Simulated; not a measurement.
Reactions of `NC1OCO1`.

Isolated molecules relaxed with PBE0-D4/def2-TZVP; ΔE leaves out vibrations. CCSD(T)/CBS is the MP2 limit (def2-TZVPP, def2-QZVPP) plus CCSD(T) − MP2 in def2-TZVPP, frozen cores. This one scheme is used for every species, atoms too. For atomizations the MP2-based limit and the directly extrapolated one differ by several kJ/mol either way, and by 10 to 25 for some Ge, Se and Sn compounds, so smaller differences from it don't rank the levels. Functionals use def2-TZVPP. Open shells (•) are unrestricted, without spin–orbit coupling. Spin–orbit coupling would lower the free atoms: a little for C, O. One conformer a species, not always the lowest.

```tsv
reaction	CCSD(T)/CBS(def2) (eV)
`NC1OCO1` → `NCOC=O`	-1.15
`NC1OCO1` → `NC(=O)CO`	-1.46
`NC1OCO1` + H₂S → `SC1OCO1` + NH₃	0.28
`NC1OCO1` → 2 C• + 5 H• + N• + 2 O•	40.40
`NC1OCO1` + H₂ → `C1OCO1` + NH₃	?
```

Task: Fill in the missing values. (An estimate is asked.)

Result: Computed: `NC1OCO1` + H₂ → `C1OCO1` + NH₃: -0.25 eV.

Largest T1 diagnostic: 0.015, for `NCOC=O`.

Wall-clock times of runs on species here (2 to 10 atoms): PBE0-D4/def2-TZVPP single point (8 runs), 0.05 to 4.1 s each; CCSD(T)/def2-TZVPP single point (8 runs), 0.1 s to 3 min each. They ran on 2 to 4 threads of various AMD EPYC and Arm Neoverse processors (where recorded). Some hosts were shared with other jobs. The program was a development build.
